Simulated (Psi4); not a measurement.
# M06-2X/def2-TZVPP run of BHF2 (SMILES FBF), part 2 of 2

Psi4 1.11. Earlier steps stand in the parts before.

## Step 3: The triplet

The input, bf2h.py:

```python
import psi4

psi4.set_memory('1600 MB')
psi4.set_num_threads(1)
psi4.core.set_output_file('bf2h.out', False)

geom = psi4.geometry("""
0 3
F      1.154300     0.456900    -0.361900
B     -0.001900    -0.031000     0.025200
F     -1.095400     0.528700    -0.438900
H     -0.057000    -0.954600     0.775600
units angstrom
symmetry c1
""")

psi4.set_options({
    'basis': 'def2-TZVPP',
    'reference': 'uks',
    'puream': True,
    'e_convergence': 1e-09,
    'd_convergence': 1e-08,
    'scf_type': 'pk',
    'dft_radial_points': 99,
    'dft_spherical_points': 590,
    'maxiter': 200,
})

e_tot, wfn = psi4.gradient("m06-2x", return_wfn=True)
psi4.oeprop(wfn, "QUADRUPOLE", "LOWDIN_CHARGES", "DIPOLE")
print('gradient / Eh bohr^-1')
print(e_tot.np.round(6))
print(f'energy = {wfn.energy():.10f} Eh')
for k, v in sorted(psi4.core.scalar_variables().items()):
    print(f'{k:45s} {v:18.10f}')
```

Command:

```sh
python bf2h.py
```

bf2h.out:

```text
gradient() will perform analytic gradient computation.

   => Loading Basis Set <=

    Name: DEF2-TZVPP
    Role: ORBITAL
    Keyword: BASIS

         ---------------------------------------------------------
                                   SCF
                              UKS Reference
                        1 Threads,   1525 MiB Core
         ---------------------------------------------------------

  ==> Geometry <==

    Molecular point group: c1
    Full point group: C1

    Geometry (in Angstrom), charge = 0, multiplicity = 3:

       Center              X                  Y                   Z               Mass
    ------------   -----------------  -----------------  -----------------  -----------------
         F            1.133492954853     0.108567733864    -0.078882533438    18.998403162730
         B           -0.022707045147    -0.379332266136     0.308217466562    11.009305360000
         F           -1.116207045147     0.180367733864    -0.155882533438    18.998403162730
         H           -0.077807045147    -1.302932266136     1.058617466562     1.007825032230

  Running in c1 symmetry.

  Rotational constants: A =      2.47849  B =      0.34987  C =      0.30659 [cm^-1]
  Rotational constants: A =  74303.28521  B =  10488.92031  C =   9191.42547 [MHz]
  Nuclear repulsion =   61.888554759542060

  Charge       = 0
  Multiplicity = 3
  Electrons    = 24
  Nalpha       = 13
  Nbeta        = 11

  ==> Algorithm <==

  SCF Algorithm Type is PK.
  DIIS enabled.
  MOM disabled.
  Fractional occupation disabled.
  Guess Type is SAD.
  Energy threshold   = 1.00e-09
  Density threshold  = 1.00e-08
  Integral threshold = 1.00e-12

  ==> Primary Basis <==

  Basis Set: DEF2-TZVPP
    Blend: DEF2-TZVPP
    Number of shells: 39
    Number of basis functions: 107
    Number of Cartesian functions: 123
    Spherical Harmonics?: true
    Max angular momentum: 3

  ==> DFT Potential <==

   => LibXC <=

    Version 7.1.2

   => Composite Functional: M06-2X <=

    Deriv               =              1
    GGA                 =           TRUE
    Meta                =           TRUE

    Exchange Hybrid     =           TRUE
    MP2 Hybrid          =          FALSE

   => Exchange Functionals <=

    1.0000   XC_HYB_MGGA_X_M06_2X

   => Exact (HF) Exchange <=

    0.5400               HF

   => Correlation Functionals <=

    1.0000   XC_MGGA_C_M06_2X

   => LibXC Density Thresholds  <==

    XC_MGGA_C_M06_2X:  1.00E-12
    XC_HYB_MGGA_X_M06_2X:  1.00E-15

   => Molecular Quadrature <=

    Radial Scheme          =       TREUTLER
    Pruning Scheme         =           NONE
    Nuclear Scheme         =       TREUTLER

    Blocking Scheme        =         OCTREE
    BS radius alpha        =              1
    Pruning alpha          =              1
    Radial Points          =             99
    Spherical Points       =            590
    Total Points           =         226790
    Total Blocks           =           1710
    Max Points             =            256
    Max Functions          =            105
    Weights Tolerance      =       1.00E-15

  ==> Integral Setup <==

  Using in-core PK algorithm.
   Calculation information:
      Number of atoms:                   4
      Number of AO shells:              39
      Number of primitives:             68
      Number of atomic orbitals:       123
      Number of basis functions:       107

      Integral cutoff                 1.00e-12
      Number of threads:                 1

  Performing in-core PK
  Using 33391062 doubles for integral storage.
  We computed 287623 shell quartets total.
  Whereas there are 304590 unique shell quartets.

  ==> DiskJK: Disk-Based J/K Matrices <==

    J tasked:                  Yes
    K tasked:                  Yes
    wK tasked:                  No
    Memory [MiB]:             1000
    Schwarz Cutoff:          1E-12

  Cached 9.1% of DFT collocation blocks in 0.130 [GiB].

  Minimum eigenvalue in the overlap matrix is 9.7249836309E-04.
  Reciprocal condition number of the overlap matrix is 1.7505930405E-04.
    Using symmetric orthogonalization.

  ==> Pre-Iterations <==

  SCF Guess: Superposition of Atomic Densities via on-the-fly atomic UHF (no occupation information).

   -------------------------
    Irrep   Nso     Nmo
   -------------------------
     A        107     107
   -------------------------
    Total     107     107
   -------------------------

  ==> Iterations <==

                        Total Energy        Delta E     RMS |[F,P]|

   @UKS iter SAD:  -224.57853877752908   -2.24579e+02   0.00000e+00
   @UKS iter   1:  -224.92903766756385   -3.50499e-01   3.33326e-03 DIIS/ADIIS
   @UKS iter   2:  -224.92749661324729    1.54105e-03   3.79162e-03 DIIS/ADIIS
   @UKS iter   3:  -224.97554035367304   -4.80437e-02   4.84477e-04 DIIS/ADIIS
   @UKS iter   4:  -224.97658313060600   -1.04278e-03   9.45864e-05 DIIS
   @UKS iter   5:  -224.97672309420599   -1.39964e-04   4.24363e-05 DIIS
   @UKS iter   6:  -224.97675238586322   -2.92917e-05   2.11901e-05 DIIS
   @UKS iter   7:  -224.97676231631803   -9.93045e-06   5.79019e-06 DIIS
   @UKS iter   8:  -224.97676336424371   -1.04793e-06   1.90105e-06 DIIS
   @UKS iter   9:  -224.97676340149636   -3.72526e-08   1.21001e-06 DIIS
   @UKS iter  10:  -224.97676341166147   -1.01651e-08   2.18578e-07 DIIS
   @UKS iter  11:  -224.97676341253975   -8.78288e-10   6.41320e-08 DIIS
   @UKS iter  12:  -224.97676341262195   -8.21956e-11   1.10684e-08 DIIS
   @UKS iter  13:  -224.97676341262510   -3.15481e-12   4.17190e-09 DIIS
  Energy and wave function converged.

  ==> Post-Iterations <==

   Electrons on quadrature grid:
      Nalpha   =   13.0000001194 ; deviation = 1.194e-07
      Nbeta    =   11.0000000963 ; deviation = 9.626e-08
      Ntotal   =   24.0000002156 ; deviation = 2.156e-07

   @Spin Contamination Metric:   6.133294571E-03
   @S^2 Expected:                2.000000000E+00
   @S^2 Observed:                2.006133295E+00
   @S   Expected:                1.000000000E+00
   @S   Observed:                1.000000000E+00

    Orbital Energies [Eh]
    ---------------------

    Alpha Occupied:

       1A    -25.280248     2A    -25.280247     3A     -7.133532
       4A     -1.404483     5A     -1.376655     6A     -0.722511
       7A     -0.663692     8A     -0.651800     9A     -0.616165
      10A     -0.566892    11A     -0.546647    12A     -0.545558
      13A     -0.167164

    Alpha Virtual:

      14A      0.065668    15A      0.094713    16A      0.094909
      17A      0.165203    18A      0.174941    19A      0.315833
      20A      0.342009    21A      0.417069    22A      0.444172
      23A      0.474699    24A      0.479925    25A      0.533023
      26A      0.611223    27A      0.642021    28A      0.663856
      29A      0.711176    30A      0.712004    31A      0.746061
      32A      0.773985    33A      0.811635    34A      0.851164
      35A      0.886808    36A      0.909127    37A      0.911549
      38A      1.070567    39A      1.214794    40A      1.268551
      41A      1.329184    42A      1.634294    43A      1.658023
      44A      1.716638    45A      1.729492    46A      1.760391
      47A      1.791617    48A      1.843058    49A      1.900063
      50A      2.020905    51A      2.047630    52A      2.112710
      53A      2.187472    54A      2.240919    55A      2.276263
      56A      2.360835    57A      2.454785    58A      2.701829
      59A      2.734327    60A      2.760196    61A      2.835187
      62A      2.854864    63A      2.960578    64A      3.035448
      65A      3.291466    66A      3.345703    67A      3.452558
      68A      3.571256    69A      3.579146    70A      3.670815
      71A      3.679902    72A      3.875856    73A      3.954995
      74A      4.035498    75A      4.076120    76A      4.156924
      77A      4.205499    78A      4.273103    79A      4.638592
      80A      4.945755    81A      6.870016    82A      6.872591
      83A      6.885259    84A      6.889376    85A      6.918598
      86A      6.991582    87A      7.020747    88A      7.051607
      89A      7.111731    90A      7.117912    91A      7.153193
      92A      7.170980    93A      7.350798    94A      7.433470
      95A      8.287411    96A      8.376397    97A      8.404997
      98A      8.428385    99A      8.711722   100A      8.791013
     101A      8.837394   102A      8.877179   103A      8.939272
     104A      9.105557   105A     15.881007   106A     57.165723
     107A     57.364708

    Beta Occupied:

       1A    -25.272232     2A    -25.272221     3A     -7.127856
       4A     -1.381324     5A     -1.353970     6A     -0.675346
       7A     -0.620494     8A     -0.584331     9A     -0.580047
      10A     -0.534041    11A     -0.509994

    Beta Virtual:

      12A     -0.282515    13A      0.007378    14A      0.033960
      15A      0.066937    16A      0.077732    17A      0.158267
      18A      0.187954    19A      0.342713    20A      0.360345
      21A      0.412750    22A      0.440535    23A      0.466157
      24A      0.474134    25A      0.529845    26A      0.589602
      27A      0.632130    28A      0.657341    29A      0.700294
      30A      0.709628    31A      0.726260    32A      0.751874
      33A      0.791001    34A      0.796933    35A      0.863198
      36A      0.890515    37A      0.922123    38A      1.010012
      39A      1.183263    40A      1.230791    41A      1.299150
      42A      1.654651    43A      1.703046    44A      1.721771
      45A      1.739707    46A      1.777011    47A      1.815545
      48A      1.839666    49A      1.894542    50A      2.020413
      51A      2.072011    52A      2.126509    53A      2.195767
      54A      2.263775    55A      2.309428    56A      2.386881
      57A      2.464138    58A      2.705341    59A      2.736613
      60A      2.768467    61A      2.841025    62A      2.844003
      63A      2.961286    64A      3.018047    65A      3.173261
      66A      3.215373    67A      3.450514    68A      3.500473
      69A      3.507356    70A      3.574046    71A      3.652599
      72A      3.818750    73A      3.930531    74A      3.931168
      75A      3.952892    76A      4.152314    77A      4.210584
      78A      4.296642    79A      4.568485    80A      4.859771
      81A      6.874609    82A      6.877752    83A      6.892451
      84A      6.896737    85A      6.923506    86A      6.995148
      87A      7.020823    88A      7.052686    89A      7.113334
      90A      7.121413    91A      7.152137    92A      7.171352
      93A      7.355795    94A      7.431470    95A      8.309212
      96A      8.394769    97A      8.429490    98A      8.449276
      99A      8.725174   100A      8.804186   101A      8.850900
     102A      8.890152   103A      8.952191   104A      9.114768
     105A     15.906618   106A     57.165628   107A     57.364459

    Final Occupation by Irrep:
              A
    DOCC [    11 ]
    SOCC [     2 ]
    NA   [    13 ]
    NB   [    11 ]

  @UKS Final Energy:  -224.97676341262510

   => Energetics <=

    Nuclear Repulsion Energy =             61.8885547595420604
    One-Electron Energy =                -434.8177086271465441
    Two-Electron Energy =                 160.0874229887878641
    DFT Exchange-Correlation Energy =     -12.1350325338084684
    Empirical Dispersion Energy =           0.0000000000000000
    VV10 Nonlocal Energy =                  0.0000000000000000
    Total Energy =                       -224.9767634126251039

  UHF NO Occupations:
  HONO-2 :   11  A 1.9988123
  HONO-1 :   12  A 1.0000000
  HONO-0 :   13  A 1.0000000
  LUNO+0 :   14  A 0.0011877
  LUNO+1 :   15  A 0.0007491
  LUNO+2 :   16  A 0.0005285
  LUNO+3 :   17  A 0.0002756

Computation Completed

Properties will be evaluated at   0.000000,   0.000000,   0.000000 [a0]

Properties computed using the SCF density matrix

 Multipole Moments:

 ------------------------------------------------------------------------------------
     Multipole            Electronic (a.u.)      Nuclear  (a.u.)        Total (a.u.)
 ------------------------------------------------------------------------------------

 L = 1.  Multiply by 2.5417464519 to convert [e a0] to [Debye]
 Dipole X            :          0.0290769           -0.0675938           -0.0385169
 Dipole Y            :          0.4887412           -1.1322755           -0.6435343
 Dipole Z            :         -0.3971448            0.9199550            0.5228102
 Magnitude           :                                                    0.8300304

 ------------------------------------------------------------------------------------

	total time  =         24 seconds =       0.40 minutes

         ------------------------------------------------------------
                                   SCF GRAD
         ------------------------------------------------------------

  ==> Geometry <==

    Molecular point group: c1
    Full point group: C1

    Geometry (in Angstrom), charge = 0, multiplicity = 3:

       Center              X                  Y                   Z               Mass
    ------------   -----------------  -----------------  -----------------  -----------------
         F            1.133492954853     0.108567733864    -0.078882533438    18.998403162730
         B           -0.022707045147    -0.379332266136     0.308217466562    11.009305360000
         F           -1.116207045147     0.180367733864    -0.155882533438    18.998403162730
         H           -0.077807045147    -1.302932266136     1.058617466562     1.007825032230

  Nuclear repulsion =   61.888554759542060

  ==> Basis Set <==

  Basis Set: DEF2-TZVPP
    Blend: DEF2-TZVPP
    Number of shells: 39
    Number of basis functions: 107
    Number of Cartesian functions: 123
    Spherical Harmonics?: true
    Max angular momentum: 3

  ==> DirectJKGrad: Integral-Direct SCF Gradients <==

    Gradient:                    1
    J tasked:                  Yes
    K tasked:                  Yes
    wK tasked:                  No
    Integrals threads:           1
    Schwarz Cutoff:          1E-12

  ==> DFT Potential <==

   => LibXC <=

    Version 7.1.2

   => Composite Functional: M06-2X <=

    Deriv               =              1
    GGA                 =           TRUE
    Meta                =           TRUE

    Exchange Hybrid     =           TRUE
    MP2 Hybrid          =          FALSE

   => Exchange Functionals <=

    1.0000   XC_HYB_MGGA_X_M06_2X

   => Exact (HF) Exchange <=

    0.5400               HF

   => Correlation Functionals <=

    1.0000   XC_MGGA_C_M06_2X

   => LibXC Density Thresholds  <==

    XC_MGGA_C_M06_2X:  1.00E-12
    XC_HYB_MGGA_X_M06_2X:  1.00E-15

   => Molecular Quadrature <=

    Radial Scheme          =       TREUTLER
    Pruning Scheme         =           NONE
    Nuclear Scheme         =       TREUTLER

    Blocking Scheme        =         OCTREE
    BS radius alpha        =              1
    Pruning alpha          =              1
    Radial Points          =             99
    Spherical Points       =            590
    Total Points           =         226790
    Total Blocks           =           1710
    Max Points             =            256
    Max Functions          =            105
    Weights Tolerance      =       1.00E-15

  -Total Gradient:
     Atom            X                  Y                   Z
    ------   -----------------  -----------------  -----------------
       1       -0.047558652484     0.005758376340    -0.005072257579
       2       -0.003171735357    -0.051907130406     0.042163190559
       3        0.048140365338     0.002664371273    -0.001764481360
       4        0.002583528466     0.043376413729    -0.035238659081

	total time  =          6 seconds =       0.10 minutes

Properties will be evaluated at   0.000000,   0.000000,   0.000000 [a0]
OEProp: No title given, name of density matrix used for the following properties is 'SCF alpha density'

 Multipole Moments:

 ------------------------------------------------------------------------------------
     Multipole            Electronic (a.u.)      Nuclear  (a.u.)        Total (a.u.)
 ------------------------------------------------------------------------------------

 L = 1.  Multiply by 2.5417464519 to convert [e a0] to [Debye]
 Dipole X            :          0.0290769           -0.0675938           -0.0385169
 Dipole Y            :          0.4887412           -1.1322755           -0.6435343
 Dipole Z            :         -0.3971448            0.9199550            0.5228102
 Magnitude           :                                                    0.8300304

 L = 2.  Multiply by 1.3450342976 to convert [e a0^2] to [Debye ang]
 Quadrupole XX       :        -95.0455827           81.3672549          -13.6783278
 Quadrupole XY       :          2.1703116           -1.9996459            0.1706657
 Quadrupole XZ       :         -2.4409905            2.2994016           -0.1415888
 Quadrupole YY       :        -20.7232261           10.0560206          -10.6672055
 Quadrupole YZ       :          6.0247669           -8.1920709           -2.1673041
 Quadrupole ZZ       :        -18.2532798            6.6791673          -11.5741124
 Traceless XX        :        -50.3715532           48.6664406           -1.7051125
 Traceless YY        :         23.9508034          -22.6447937            1.3060098
 Traceless ZZ        :         26.4207498          -26.0216470            0.3991028

 ------------------------------------------------------------------------------------
  Lowdin Charges: (a.u.)
   Center  Symbol    Alpha    Beta     Spin     Total
       1     F     4.41889  4.20198  0.21692  0.37913
       2     B     3.52902  2.44250  1.08652 -0.97152
       3     F     4.41881  4.20194  0.21686  0.37925
       4     H     0.63328  0.15358  0.47970  0.21314

  Total alpha = 13.00000, Total beta = 11.00000, Total charge = -0.00000
```

Standard output:

```text
gradient / Eh bohr^-1
[[-0.047559  0.005758 -0.005072]
 [-0.003172 -0.051907  0.042163]
 [ 0.04814   0.002664 -0.001764]
 [ 0.002584  0.043376 -0.035239]]
energy = -224.9767634126 Eh
CURRENT ENERGY                                   -224.9767634126
CURRENT REFERENCE ENERGY                         -224.9767634126
DD SOLVATION ENERGY                                 0.0000000000
DFT FUNCTIONAL TOTAL ENERGY                      -224.9767634126
DFT TOTAL ENERGY                                 -224.9767634126
DFT VV10 ENERGY                                     0.0000000000
DFT XC ENERGY                                     -12.1350325338
GRID ELECTRONS ALPHA                               13.0000001194
GRID ELECTRONS BETA                                11.0000000963
GRID ELECTRONS TOTAL                               24.0000002156
NUCLEAR REPULSION ENERGY                           61.8885547595
ONE-ELECTRON ENERGY                              -434.8177086271
PCM POLARIZATION ENERGY                             0.0000000000
PE ENERGY                                           0.0000000000
SCF ITERATION ENERGY                             -224.9767634126
SCF ITERATIONS                                     13.0000000000
SCF TOTAL ENERGY                                 -224.9767634126
TWO-ELECTRON ENERGY                               160.0874229888
XC GRID RADIAL POINTS                              99.0000000000
XC GRID SPHERICAL POINTS                          590.0000000000
XC GRID TOTAL POINTS                           226790.0000000000
```

Wall time 31 s (1 thread of Intel Xeon 6975P-C (Granite Rapids), shared host); peak memory 0.6 GiB.

## Step 4: What came out

What follows sums up all 2 parts.

Level: M06-2X/def2-TZVPP.

| quantity | value |
| --- | --- |
| singlet: total energy | -225.27493 Eh |
| singlet: dipole moment | 0.99 D |
| singlet: HOMO energy | -12.50 eV |
| singlet: LUMO energy | 0.56 eV |
| singlet: HOMO–LUMO gap | 13.06 eV |
| singlet: largest force on an atom | 0.193 eV/Å |
| triplet: total energy | -224.97676 Eh |
| triplet: dipole moment | 2.11 D |
| triplet: HOMO energy (highest over α and β) | -4.55 eV |
| triplet: ⟨S²⟩ | 2.006 |
| triplet: largest force on an atom | 3.443 eV/Å |
| vertical energy of the triplet above the singlet | 8.114 eV |

What this shows: At this shape the triplet lies 8.11 eV (187 kcal/mol) above the singlet.
